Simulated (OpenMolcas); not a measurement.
# AlNH3 (SMILES [NH2][AlH]), step by step

We compute a series of 8 runs (UHF/cc-pVTZ, CASSCF(3,3)/cc-pVTZ, CASPT2(3,3)/cc-pVTZ, CASPT2[IPEA 0](3,3)/cc-pVTZ, SC-NEVPT2(3,3)/cc-pVTZ, PC-NEVPT2(3,3)/cc-pVTZ, MC-PDFT[tPBE](3,3)/cc-pVTZ, MC-PDFT[ftPBE](3,3)/cc-pVTZ) of AlNH3. 

The calculation is run with OpenMolcas 26.06.

**1. Starting point**

AlNH3 has 5 atoms, charge 0, and is taken as a doublet. As SMILES, `[NH2][AlH]`. The Al2–H5 distance was set to 2.887 Å, away from the relaxed value. At this shape a bond of the SMILES string is far longer than usual.

Bond lengths: N1–Al2 1.774 Å, N1–H3 1.007 Å, N1–H4 1.009 Å. Angles: Al2–N1–H3 125.4°, Al2–N1–H4 124.3°, H3–N1–H4 110.2°.

**2. The energy at UHF/cc-pVTZ (run 1)**

Input file step1.inp:

```
&GATEWAY
BASLIB=$CurrDir
COORD
5
angstrom
N        0.399227      -1.626775       0.844043
Al       1.352427      -0.132075       0.789743
H        0.664327      -2.471275       1.324443
H       -0.494473      -1.748775       0.391543
H        0.191800       2.041400      -0.715400
BASIS=cc-pVTZ
GROUP=NoSym
&SEWARD
&SCF
UHF
SPIN=2
SCRAMBLE=0.25
PRORBITALS=0
```

The basis set cc-pVTZ is read from a file made from the Basis Set Exchange's data (not shown).

Run with:

```console
$ export MOLCAS_MEM=1860
$ pymolcas step1.inp > step1.log
```

Log:

```text
--- Start Module: gateway ---
[...]
--- Stop Module: gateway /rc=_RC_ALL_IS_WELL_ ---
--- Start Module: seward ---
[...]
      Basis functions          106
--- Stop Module: seward /rc=_RC_ALL_IS_WELL_ ---
[...]
--- Start Module: scf ---
[...]
       Convergence after  24 Iterations
[...]
::    Total SCF energy                               -298.0794867588
[...]
      Total spin, S                                     0.5996465970
[...]
      Total electronic charge=   23.000000
      Total            charge=   -0.000000
[...]
      Dipole Moment (debye):
      Origin of the operator (angstrom)=    0.9645   -0.6485    0.7757
                   X= -5.5517E-01               Y= -1.5526E+00               Z=  2.9947E-01           Total=  1.6758E+00
      Quadrupole Moment (debye*angstrom):
[...]
--- Stop Module: scf /rc=_RC_ALL_IS_WELL_ ---
[...]
```

It took 16 s on 1 thread of Intel Xeon 6975P-C (Granite Rapids), shared host; peak memory 0.61 GiB.

**3. A single-point energy at CASSCF(3,3)/cc-pVTZ (run 2)**

Input file step2.inp:

```
* AlH3N CASSCF
>>> EXPORT MOLCAS_PRINT=2

&GATEWAY
 BasLib
 $CurrDir
 Coord
 5
 angstrom
 N        0.399227      -1.626775       0.844043
 Al       1.352427      -0.132075       0.789743
 H        0.664327      -2.471275       1.324443
 H       -0.494473      -1.748775       0.391543
 H        0.191800       2.041400      -0.715400
 Basis
 cc-pVTZ
 Group
 NoSym

&SEWARD

&RASSCF
 FileOrb
 $CurrDir/step1.UnaOrb
 Spin
 2
 Nactel
 3 0 0
 Inactive
 10
 Ras2
 3
 OrbListing
 Few
 OrbAppear
 Compact
```

The basis set cc-pVTZ is read from a file made from the Basis Set Exchange's data (not shown).

Run with:

```console
$ export MOLCAS_MEM=1860
$ pymolcas step2.inp > step2.log
```

Log:

```text
--- Start Module: gateway ---
[...]
--- Stop Module: gateway /rc=_RC_ALL_IS_WELL_ ---
--- Start Module: seward ---
[...]
      Basis functions          106
--- Stop Module: seward /rc=_RC_ALL_IS_WELL_ ---
[...]
--- Start Module: rasscf ---
[...]
      Number of active orbitals                  3
[...]
      Spin quantum number                      0.5
[...]
      Active orbitals                            3
[...]
      Number of CSFs                             8
[...]
      Number of root(s) required                 1
[...]
      Convergence after 11 iterations
[...]
      printout of CI-coefficients larger than  0.05 for root  1
      energy=    -298.094033
      conf/sym  111     Coeff  Weight
             1  2u0  -0.96193 0.92531
             4  udu   0.17445 0.03043
             6  uud   0.10055 0.01011
             8  0u2  -0.17421 0.03035
      Natural orbitals and occupation numbers for root  1
      sym 1:   1.893089   1.000751   0.106160
      ************************************************************************************************************************
      *                                                    Final results                                                     *
[...]
::    RASSCF root number  1 Total energy:   -298.09403304
[...]
      Total electronic charge=   23.000000
      Total            charge=   -0.000000
[...]
      Dipole Moment (debye):
      Origin of the operator (angstrom)=    0.9645   -0.6485    0.7757
                   X= -5.6296E-01               Y= -1.4759E+00               Z=  2.6496E-01           Total=  1.6017E+00
      Quadrupole Moment (debye*angstrom):
[...]
--- Stop Module: rasscf /rc=_RC_ALL_IS_WELL_ ---
[...]
```

It took 14 s on 1 thread of Intel Xeon 6975P-C (Granite Rapids), shared host; peak memory 0.61 GiB.

Runs 3 to 6 aren't shown in full; the table further down has their settings and results.

**4. The energy at MC-PDFT[tPBE](3,3)/cc-pVTZ (run 7)**

Input file step7.input:

```
* AlH3N MC-PDFT

&GATEWAY
  BasLib=$CurrDir
  Coord
  5
  angstrom
  N        0.399227      -1.626775       0.844043
  Al       1.352427      -0.132075       0.789743
  H        0.664327      -2.471275       1.324443
  H       -0.494473      -1.748775       0.391543
  H        0.191800       2.041400      -0.715400
  Basis=cc-pVTZ
  Group=NoSym

&SEWARD

&RASSCF
  FileOrb=$CurrDir/step2.RasOrb
  Spin=2
  Nactel=3 0 0
  Inactive=10
  Ras2=3
  OrbListing=Few
  OrbAppear=Compact

&MCPDFT
  KSDFT=T:PBE
```

The basis set cc-pVTZ is read from a file made from the Basis Set Exchange's data (not shown).

Run with:

```console
$ export MOLCAS_MEM=1860
$ pymolcas step7.input > step7.log
```

Log:

```text
--- Start Module: gateway ---
[...]
--- Stop Module: gateway /rc=_RC_ALL_IS_WELL_ ---
[...]
      Basis functions          106
[...]
--- Start Module: rasscf ---
[...]
      Number of active orbitals                  3
[...]
      Spin quantum number                      0.5
[...]
      Active orbitals                            3
[...]
      Number of CSFs                             8
[...]
      Number of root(s) required                 1
[...]
      Convergence after  4 iterations
[...]
      printout of CI-coefficients larger than  0.05 for root  1
      energy=    -298.094033
      conf/sym  111     Coeff  Weight
             1  2u0  -0.96193 0.92531
             4  udu   0.17445 0.03043
             6  uud   0.10055 0.01011
             8  0u2  -0.17421 0.03035
      Natural orbitals and occupation numbers for root  1
      sym 1:   1.893089   1.000751   0.106160
      ************************************************************************************************************************
      *                                                    Final results                                                     *
[...]
::    RASSCF root number  1 Total energy:   -298.09403304
[...]
      Total electronic charge=   23.000000
      Total            charge=   -0.000000
[...]
      Dipole Moment (debye):
      Origin of the operator (angstrom)=    0.9645   -0.6485    0.7757
                   X= -5.6300E-01               Y= -1.4760E+00               Z=  2.6496E-01           Total=  1.6018E+00
      Quadrupole Moment (debye*angstrom):
[...]
--- Stop Module: rasscf /rc=_RC_ALL_IS_WELL_ ---
[...]
--- Start Module: mcpdft ---
[...]
 ###    WARNING: Deprecation warning: KSDF should be replaced                ###
 ###    with FUNC keyword                                                    ###
 ###############################################################################
[...]
::    MCPDFT root number  1 Total energy:   -298.70412674
--- Stop Module: mcpdft /rc=_RC_ALL_IS_WELL_ ---
[...]
```

Wall time 11 s (1 thread of Intel Xeon 6975P-C (Granite Rapids), shared host); peak memory 0.61 GiB.

**5. The energy at MC-PDFT[ftPBE](3,3)/cc-pVTZ (run 8)**

Input file step8.input:

```
&GATEWAY
 BasLib=$CurrDir
 Coord
 5
 angstrom
 N        0.399227      -1.626775       0.844043
 Al       1.352427      -0.132075       0.789743
 H        0.664327      -2.471275       1.324443
 H       -0.494473      -1.748775       0.391543
 H        0.191800       2.041400      -0.715400
 Basis=cc-pVTZ
 Group=NoSym

&SEWARD

&RASSCF
 FileOrb=$CurrDir/step2.RasOrb
 Spin=2
 Nactel=3 0 0
 Inactive=10
 Ras2=3
 OrbListing=Few
 OrbAppear=Compact

&MCPDFT
 KSDFT=FT:PBE
```

The basis set cc-pVTZ is read from a file made from the Basis Set Exchange's data (not shown).

Run with:

```console
$ export MOLCAS_MEM=1860
$ pymolcas step8.input > step8.log
```

Log:

```text
--- Start Module: gateway ---
[...]
--- Stop Module: gateway /rc=_RC_ALL_IS_WELL_ ---
[...]
      Basis functions          106
[...]
--- Start Module: rasscf ---
[...]
      Number of active orbitals                  3
[...]
      Spin quantum number                      0.5
[...]
      Active orbitals                            3
[...]
      Number of CSFs                             8
[...]
      Number of root(s) required                 1
[...]
      Convergence after  4 iterations
[...]
      printout of CI-coefficients larger than  0.05 for root  1
      energy=    -298.094033
      conf/sym  111     Coeff  Weight
             1  2u0  -0.96193 0.92531
             4  udu   0.17445 0.03043
             6  uud   0.10055 0.01011
             8  0u2  -0.17421 0.03035
      Natural orbitals and occupation numbers for root  1
      sym 1:   1.893089   1.000751   0.106160
      ************************************************************************************************************************
      *                                                    Final results                                                     *
[...]
::    RASSCF root number  1 Total energy:   -298.09403304
[...]
      Total electronic charge=   23.000000
      Total            charge=   -0.000000
[...]
      Dipole Moment (debye):
      Origin of the operator (angstrom)=    0.9645   -0.6485    0.7757
                   X= -5.6300E-01               Y= -1.4760E+00               Z=  2.6496E-01           Total=  1.6018E+00
      Quadrupole Moment (debye*angstrom):
[...]
--- Stop Module: rasscf /rc=_RC_ALL_IS_WELL_ ---
[...]
--- Start Module: mcpdft ---
[...]
 ###    WARNING: Deprecation warning: KSDF should be replaced                ###
 ###    with FUNC keyword                                                    ###
 ###############################################################################
[...]
::    MCPDFT root number  1 Total energy:   -298.78947563
--- Stop Module: mcpdft /rc=_RC_ALL_IS_WELL_ ---
[...]
```

It took 9 s on 1 thread of Intel Xeon 6975P-C (Granite Rapids), shared host; peak memory 0.61 GiB.

**6. The series**

```csv
run,level,scramble,active rule,energy (Eh),dipole moment (D) of the reference,wall time
1,UHF/cc-pVTZ,0.25,–,-298.079487,1.68,16 s
2,"CASSCF(3,3)/cc-pVTZ",–,uhf natural orbitals,-298.094033,1.60,14 s
3,"CASPT2(3,3)/cc-pVTZ",–,uhf natural orbitals,-298.359754,1.60,9.9 s
4,"CASPT2[IPEA 0](3,3)/cc-pVTZ",–,uhf natural orbitals,-298.361899,1.60,11 s
5,"SC-NEVPT2(3,3)/cc-pVTZ",–,uhf natural orbitals,-298.356411,1.60,11 s
6,"PC-NEVPT2(3,3)/cc-pVTZ",–,uhf natural orbitals,-298.356495,1.60,9.9 s
7,"MC-PDFT[tPBE](3,3)/cc-pVTZ",–,uhf natural orbitals,-298.704127,1.60,11 s
8,"MC-PDFT[ftPBE](3,3)/cc-pVTZ",–,uhf natural orbitals,-298.789476,1.60,9 s
```

**7. Outcome**

| quantity | value |
| --- | --- |
| run 8, MC-PDFT[ftPBE](3,3)/cc-pVTZ: total energy | -298.78948 Eh |
| run 8, MC-PDFT[ftPBE](3,3)/cc-pVTZ: dipole moment (CASSCF density) | 1.60 D |

What this shows: Below the UHF energy at the same shape and in the same basis (cc-pVTZ): CASSCF(3,3) -14.5 mEh; CASPT2(3,3) -280.3 mEh; CASPT2[IPEA 0](3,3) -282.4 mEh; SC-NEVPT2(3,3) -276.9 mEh; PC-NEVPT2(3,3) -277.0 mEh. Active-space methods hold only the correlation inside their space unless a perturbation or CI step follows. Spin contamination of the reference: run 1 ⟨S²⟩ = 0.96. All runs together took 91 s, the longest 16 s.
